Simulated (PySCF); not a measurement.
Method: core-valence-separated Tamm–Dancoff BHandHLYP/aug-pcX-1 (pcseg-1 on H) in PySCF, non-relativistic, gas phase, PBE0-D3(BJ)/def2-SVP geometry. No empirical shift is added; at this level the pattern usually sits a few eV under experiment.

Main lines of an unknown, eV (oscillator strength): C K: 285.0 (0.086), 285.5 (0.010), 285.5 (0.012), 286.1 (0.027), 286.2 (0.030); O K: 529.4 (0.046), 532.8 (0.023), 535.0 (0.026), 535.2 (0.005), 535.3 (0.011). Listed: the first five lines at most of each edge with a tenth or more of its strongest line's intensity; roots within 0.03 eV on the same or equivalent atoms are summed. Only the lowest roots were sought, and the top ones are left out.

Question: Which candidate gives them?
A. isopropyl formate, `O=COC(C)C`
B. ethoxyacetaldehyde, `O=CCOCC`
C. 1,3-dioxane, `C1OCOCC1`

Answer: A. 

- `CC(C)OC=O`: C K: 285.0 (0.086), 285.5 (0.010), 285.5 (0.012), 286.1 (0.027), 286.2 (0.030); O K: 529.4 (0.046), 532.8 (0.023), 535.0 (0.026), 535.2 (0.005), 535.3 (0.011). First C line listed at 285.0 eV, hole on the ester carbonyl carbon (1s→π*); first O line listed at 529.4 eV, hole on the ester carbonyl oxygen (1s→π*).
- `CCOCC=O`: C K: 283.0 (0.079), 285.4 (0.009), 286.2 (0.045), 286.4 (0.009), 286.8 (0.027); O K: 528.4 (0.052), 533.2 (0.007), 534.3 (0.018), 534.8 (0.008). First C line listed at 283.0 eV, hole on the aldehyde carbon (1s→π*); first O line listed at 528.4 eV, hole on the aldehyde oxygen (1s→π*).
- `C1COCOC1`: C K: 285.6 (0.018), 286.1 (0.024), 286.9 (0.057), 287.4 (0.066), 287.6 (0.049); O K: 534.0 (0.008), 534.1 (0.026), 534.5 (0.011), 534.7 (0.016), 534.8 (0.007). First C line listed at 285.6 eV, hole on the ring CH2 carbon; first O line listed at 534.0 eV, hole on the cyclic ether oxygen.

One conformer each; other structures than these candidates weren't tested.

The values belong to the conformer `[CH3:1][CH:2]([CH3:3])[O:4][CH:5]=[O:6]`: C1–C2–O4–C5 -84°, C2–O4–C5–O6 0°.

Cost: 3 timed runs behind this (inputs of 14 atoms) needed 18 to 45 s of wall time each, on one thread of Intel Xeon at 2.6 GHz (where recorded). Some hosts were shared, so the times are rough.
